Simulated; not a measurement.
**One shape, several levels: doublet [H2O3]+**

We compute a comparison of 6 runs (U-r2SCAN0/STO-3G, U-revPBE/STO-3G, U-wB97X/STO-3G, UB3LYP/STO-3G, UPBE/STO-3G, UCCSDT(Q)/STO-3G) of doublet [H2O3]+. 

The results are computed with an electronic-structure code.

29 further runs of the same task are left out: 1 that didn't finish, 28 set aside as unsound or not needed.

## (1) Starting point

The species is [H2O3]+ (5 atoms), meant as a doublet with charge +1. As SMILES of the parent species, `OOO`. The shape is that of a GFN2-xTB optimisation. This is one conformer, not always the lowest. That shape belongs to the parent species and isn't relaxed for this state.

Bond lengths: O1–O2 1.390 Å, O2–O3 1.391 Å, O1–H4 0.972 Å, O3–H5 0.972 Å. Angles: O1–O2–O3 110.7°, O2–O1–H4 106.7°, O2–O3–H5 106.5°.

## (2) A single-point energy at U-r2SCAN0/STO-3G (run 1)

Input file job.yaml:

```yaml
crystal:
  periodic: [false, false, false]
  atoms:
    - {symbol: O, position_ang: [-0.984020, -0.692710, -0.137760]}
    - {symbol: O, position_ang: [-0.127030, -0.049090, 0.747210]}
    - {symbol: O, position_ang: [1.176430, -0.056790, 0.262120]}
    - {symbol: H, position_ang: [-1.378730, -0.001520, -0.695970]}
    - {symbol: H, position_ang: [1.313340, 0.800110, -0.175600]}
basis:
  gaussian:
    orbitals: STO-3G
total_charge: 1
magnetization:
  spin_polarized: true
  initial_magnetization: 1
hamiltonian:
  xc: {name: r2SCAN0}
accuracy: high
```

Launch:

```bash
$ dft run job.yaml --threads 1 --pin off --max-ram 2610MiB --events-out events.jsonl --progress --plain --runs-dir runs
```

What it wrote:

```text
Warning: RAYON_NUM_THREADS=1 ignored (pool sized by the plan → 1); use --threads N
Functional definition: r2SCAN0
  name "r2SCAN0"
  parameter a = 0.25
  parameter k0 = 0.174
  parameter k1 = 0.065
  parameter a1 = 4.9479
  exchange = (1 - a)*r2scan_x(k0 = k0, k1 = k1, a1 = a1) + a*exact_x
  correlation = r2scan_c
297 factors; integrals over basis functions are off by at most 2.6e-8 eV
mean field evaluation 1: about -6070.7880 eV, gradient 2.0e1 eV
mean field evaluation 2: about -6067.2636 eV, gradient 3.2e1 eV
mean field evaluation 4: about -6072.9851 eV, gradient 1.5e0 eV
mean field evaluation 8: about -6073.0118 eV, gradient 9.9e-2 eV
mean field evaluation 16: about -6073.0132 eV, gradient 2.9e-3 eV
mean field evaluation 32: about -6073.0132 eV, gradient 2.1e-8 eV
mean field -6073.01320037 eV, -223.1791186773 hartree, gradient 2.1e-8 eV, S^2 0.754335; 4 other end points of the search recorded, 0 dependent functions left out
reference -6073.01320085 eV, -223.1791186951 hartree; 13, 12 occupied and 4, 5 virtual orbitals, 297 factors
Total energy: -6073.01320085 eV, -223.1791186951 hartree
```

It took 9.6 s on 1 thread of Intel Xeon Platinum 8259CL at 2.50GHz (Skylake/Cascade Lake), shared host; peak memory 0.23 GiB.

## (3) The energy at U-revPBE/STO-3G (run 2)

Input file molecule.yaml:

```yaml
crystal:
  periodic: [false, false, false]
  atoms:
    - {symbol: O, position_ang: [-0.984020, -0.692710, -0.137760]}
    - {symbol: O, position_ang: [-0.127030, -0.049090, 0.747210]}
    - {symbol: O, position_ang: [1.176430, -0.056790, 0.262120]}
    - {symbol: H, position_ang: [-1.378730, -0.001520, -0.695970]}
    - {symbol: H, position_ang: [1.313340, 0.800110, -0.175600]}
basis:
  gaussian: {orbitals: STO-3G}
total_charge: 1
magnetization: {spin_polarized: true, initial_magnetization: 1}
hamiltonian: {xc: {name: revPBE}}
accuracy: high
```

Launch:

```bash
$ dft run molecule.yaml --threads 1 --pin off --max-ram 2610MiB --events-out events.jsonl --progress --plain --runs-dir runs
```

What it wrote:

```text
Warning: RAYON_NUM_THREADS=1 ignored (pool sized by the plan → 1); use --threads N
Functional definition: revPBE
  name "revPBE"
  parameter kappa = 1.245
  parameter beta = 0.06672455060314922
  exchange = pbe_x(kappa = kappa, mu = beta*pi^2/3)
  correlation = pbe_c(beta = beta)
297 factors; integrals over basis functions are off by at most 2.6e-8 eV
mean field evaluation 1: about -6072.6190 eV, gradient 2.1e1 eV
mean field evaluation 2: about -6058.3477 eV, gradient 5.0e1 eV
mean field evaluation 4: about -6075.0372 eV, gradient 2.6e0 eV
mean field evaluation 8: about -6075.0908 eV, gradient 4.8e-1 eV
mean field evaluation 16: about -6075.0359 eV, gradient 1.3e-3 eV
mean field evaluation 32: about -6075.0063 eV, gradient 7.9e-1 eV
mean field -6075.03586090 eV, -223.2534500809 hartree, gradient 9.4e-9 eV, S^2 0.751904; 6 other end points of the search recorded, 0 dependent functions left out
reference -6075.03586279 eV, -223.2534501504 hartree; 13, 12 occupied and 4, 5 virtual orbitals, 297 factors
Total energy: -6075.03586279 eV, -223.2534501504 hartree
```

Wall time 3.6 s (1 thread of Intel Xeon Platinum 8259CL at 2.50GHz (Skylake/Cascade Lake), shared host); peak memory 0.14 GiB.

Runs 3 to 5 aren't shown in full; the table further down has their settings and results.

## (4) The energy at UCCSDT(Q)/STO-3G (run 6)

Input file input.yaml:

```yaml
crystal:
  periodic: [false, false, false]
  atoms:
    - {symbol: O, position_ang: [-0.984020, -0.692710, -0.137760]}
    - {symbol: O, position_ang: [-0.127030, -0.049090, 0.747210]}
    - {symbol: O, position_ang: [1.176430, -0.056790, 0.262120]}
    - {symbol: H, position_ang: [-1.378730, -0.001520, -0.695970]}
    - {symbol: H, position_ang: [1.313340, 0.800110, -0.175600]}
basis:
  gaussian:
    orbitals: STO-3G
accuracy: high
total_charge: 1
magnetization:
  spin_polarized: true
  initial_magnetization: 1
scf:
  omitted_lower_state_checks: [cluster_reference, increment]
correlation:
  method: ccsdt_q
  frozen_orbitals: {H: 0, O: 1}
```

Launch:

```bash
$ dft run input.yaml --threads 1 --pin off --max-ram 2610MiB --events-out events.jsonl --progress --plain --runs-dir runs
```

What it wrote:

```text
Warning: RAYON_NUM_THREADS=1 ignored (pool sized by the plan → 1); use --threads N
[... 13 lines left out ...]
3 core orbitals not correlated: weight in the atoms' cores, before any rotation towards them, 1.000 or more for the frozen orbitals, at most 0.000 for the correlated occupied ones
[... 76 lines left out ...]
Total energy: -6053.13172559 eV, -222.4484879554 hartree
Checks for a lower state left out: cluster_reference, increment
```

It took 9 s on 1 thread of Intel Xeon Platinum 8259CL at 2.50GHz (Skylake/Cascade Lake), shared host; peak memory 0.15 GiB.

## (5) All runs side by side

```csv
run,level,frozen core orbitals,energy (Eh),⟨S²⟩,wall time
1,U-r2SCAN0/STO-3G,–,-223.179119,0.754,9.6 s
2,U-revPBE/STO-3G,–,-223.253450,0.752,3.6 s
3,U-wB97X/STO-3G,–,-223.247262,0.754,18 s
4,UB3LYP/STO-3G,–,-223.265266,0.754,2.9 s
5,UPBE/STO-3G,–,-223.069528,0.752,4.2 s
6,UCCSDT(Q)/STO-3G,3,-222.448488,0.777,9 s
```

## (6) Summary of results

```
                                          quantity          value
                               run 6: total energy  -222.44849 Eh
run 6: correlation energy (3 core orbitals frozen)     -171.4 mEh
          run 6: ⟨S²⟩ of the reference determinant          0.777
                              run 6: T1 diagnostic          0.057
```

What this shows: Totals of different functionals can't be ranked against each other. In runs 1, 2, 3, 4, 5, 6 the basis is minimal, so the values are rough. All runs together took 47 s, the longest 18 s.
